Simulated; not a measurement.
**C5H7N (3-methylpyrrole) at MP2/cc-pVDZ**

What is the vertical ionisation energy of C5H7N (3-methylpyrrole) at MP2/cc-pVDZ? 

Program for the calculation: unnamed code.

24 further runs of the same task are left out: 24 set aside as unsound or not needed. Runs told in other sessions of the task aren't counted.

## 1. The structure to begin with

C5H7N: 13 atoms, total charge 0, spin state singlet. As SMILES, `Cc1cc[nH]c1`. The shape is that of a PBE0-D4/def2-TZVP optimisation.

Bond lengths: C1–C2 1.490 Å, C2–C3 1.421 Å, C3–C4 1.371 Å, C4–N5 1.361 Å, C2–C6 1.373 Å, N5–C6 1.366 Å, C1–H7 1.094 Å, C1–H8 1.094 Å, C1–H9 1.092 Å, C3–H10 1.080 Å, C4–H11 1.078 Å, N5–H12 1.003 Å, C6–H13 1.079 Å. Some angles: C1–C2–C3 126.9°, C1–C2–C6 126.6°, C3–C2–C6 106.5°, C2–C3–C4 107.8°, C3–C4–N5 107.7°, C4–N5–C6 109.7°, C2–C6–N5 108.3°, C2–C1–H7 111.6°, C2–C1–H8 111.6°, C2–C1–H9 111.1°.

## 2. A single-point energy at MP2/cc-pVDZ

File job.yaml:

```yaml
crystal:
  periodic: [false, false, false]
  atoms:
    - {symbol: C, position_ang: [-0.454960, -0.682720, 1.762210]}
    - {symbol: C, position_ang: [-0.106710, -0.158560, 0.411770]}
    - {symbol: C, position_ang: [0.548260, -0.862120, -0.634670]}
    - {symbol: C, position_ang: [0.671020, -0.009580, -1.700840]}
    - {symbol: N, position_ang: [0.117470, 1.181760, -1.343300]}
    - {symbol: C, position_ang: [-0.357450, 1.103910, -0.065170]}
    - {symbol: H, position_ang: [0.435410, -1.003690, 2.310490]}
    - {symbol: H, position_ang: [-1.123260, -1.546220, 1.697970]}
    - {symbol: H, position_ang: [-0.956020, 0.079100, 2.362490]}
    - {symbol: H, position_ang: [0.891120, -1.885340, -0.603750]}
    - {symbol: H, position_ang: [1.105180, -0.156940, -2.676610]}
    - {symbol: H, position_ang: [0.065780, 1.993740, -1.929300]}
    - {symbol: H, position_ang: [-0.835840, 1.946680, 0.408690]}
basis:
  gaussian: {orbitals: cc-pVDZ}
magnetization: {spin_polarized: false}
correlation: {method: mp2, frozen_orbitals: {C: 1, H: 0, "N": 1}}
accuracy: high
```

The run is started by

```
dft run job.yaml --threads 1 --pin off --max-ram 3480MiB --events-out events.jsonl --progress --plain --runs-dir runs
```

The program printed:

```text
Warning: RAYON_NUM_THREADS=1 ignored (pool sized by the plan → 1); use --threads N
Functional definition: HF
  name "HF"
  exchange = exact_x
  correlation = 0
2903 factors; integrals over basis functions are off by at most 6.5e-9 eV
mean field evaluation 1: about -6741.1458 eV, gradient 3.4e1 eV
mean field evaluation 2: about -6741.4820 eV, gradient 3.3e1 eV
mean field evaluation 4: about -6744.7863 eV, gradient 4.7e0 eV
mean field evaluation 8: about -6744.8533 eV, gradient 4.5e-4 eV
mean field -6744.85332336 eV, -247.8687878078 hartree, gradient 5.9e-8 eV, S^2 0.000000; 0 other end points of the search recorded, 0 dependent functions left out
6 core orbitals not correlated: weight in the atoms' cores, before any rotation towards them, 1.000 or more for the frozen orbitals, at most 0.000 for the correlated occupied ones
reference -6744.85332336 eV, -247.8687878078 hartree; 16, 16 occupied and 97, 97 virtual orbitals, 2903 factors
second order -22.82874166 eV of doubles, -0.00000000 eV of singles
Total energy: -6767.68206502 eV, -248.7077285898 hartree
```

Wall time 8.1 s (1 thread of Arm Neoverse V2, shared host); peak memory 0.43 GiB.

## 3. The doublet cation, same level

File input.yaml:

```yaml
basis:
  gaussian:
    orbitals: cc-pVDZ
crystal:
  periodic: [false, false, false]
  atoms:
    - {symbol: C, position_ang: [-0.454960, -0.682720, 1.762210]}
    - {symbol: C, position_ang: [-0.106710, -0.158560, 0.411770]}
    - {symbol: C, position_ang: [0.548260, -0.862120, -0.634670]}
    - {symbol: C, position_ang: [0.671020, -0.009580, -1.700840]}
    - {symbol: "N", position_ang: [0.117470, 1.181760, -1.343300]}
    - {symbol: C, position_ang: [-0.357450, 1.103910, -0.065170]}
    - {symbol: H, position_ang: [0.435410, -1.003690, 2.310490]}
    - {symbol: H, position_ang: [-1.123260, -1.546220, 1.697970]}
    - {symbol: H, position_ang: [-0.956020, 0.079100, 2.362490]}
    - {symbol: H, position_ang: [0.891120, -1.885340, -0.603750]}
    - {symbol: H, position_ang: [1.105180, -0.156940, -2.676610]}
    - {symbol: H, position_ang: [0.065780, 1.993740, -1.929300]}
    - {symbol: H, position_ang: [-0.835840, 1.946680, 0.408690]}
total_charge: 1
magnetization:
  spin_polarized: true
  initial_magnetization: 1
correlation:
  method: mp2
  frozen_orbitals: {C: 1, H: 0, "N": 1}
accuracy: high
```

The run is started by

```
dft run input.yaml --threads 1 --pin off --max-ram 3480MiB --events-out events.jsonl --progress --plain --runs-dir runs
```

The program printed:

```text
Warning: RAYON_NUM_THREADS=1 ignored (pool sized by the plan → 1); use --threads N
Functional definition: HF
  name "HF"
  exchange = exact_x
  correlation = 0
2902 factors; integrals over basis functions are off by at most 6.5e-9 eV
mean field evaluation 1: about -6733.1643 eV, gradient 2.9e1 eV
mean field evaluation 2: about -6733.5128 eV, gradient 2.9e1 eV
mean field evaluation 4: about -6738.1660 eV, gradient 3.1e0 eV
mean field evaluation 8: about -6738.2850 eV, gradient 3.7e-1 eV
mean field evaluation 16: about -6738.2947 eV, gradient 1.9e-4 eV
mean field evaluation 32: about -6737.3779 eV, gradient 2.7e0 eV
mean field -6738.29469706 eV, -247.6277627367 hartree, gradient 6.7e-8 eV, S^2 0.824871; 4 other end points of the search recorded, 0 dependent functions left out
6 core orbitals not correlated: weight in the atoms' cores, before any rotation towards them, 1.000 or more for the frozen orbitals, at most 0.000 for the correlated occupied ones
reference -6738.29469706 eV, -247.6277627367 hartree; 16, 15 occupied and 97, 98 virtual orbitals, 2902 factors
second order -21.31249085 eV of doubles, -0.00000000 eV of singles
Total energy: -6759.60718791 eV, -248.4109823292 hartree
```

Wall time 17 s (1 thread of Arm Neoverse V2, shared host); peak memory 0.52 GiB.

## 4. What came out

Level: MP2/cc-pVDZ, 6 core orbitals frozen.

```
                                                   quantity          value
                                singlet C5H7N: total energy  -248.70773 Eh
 singlet C5H7N: correlation energy (6 core orbitals frozen)     -838.9 mEh
                               doublet cation: total energy  -248.41098 Eh
doublet cation: correlation energy (6 core orbitals frozen)     -783.2 mEh
          doublet cation: ⟨S²⟩ of the reference determinant          0.825
         vertical ionisation energy (to the doublet cation)       8.075 eV
```

In words: The vertical ionisation energy comes to 8.07 eV (779 kJ/mol).
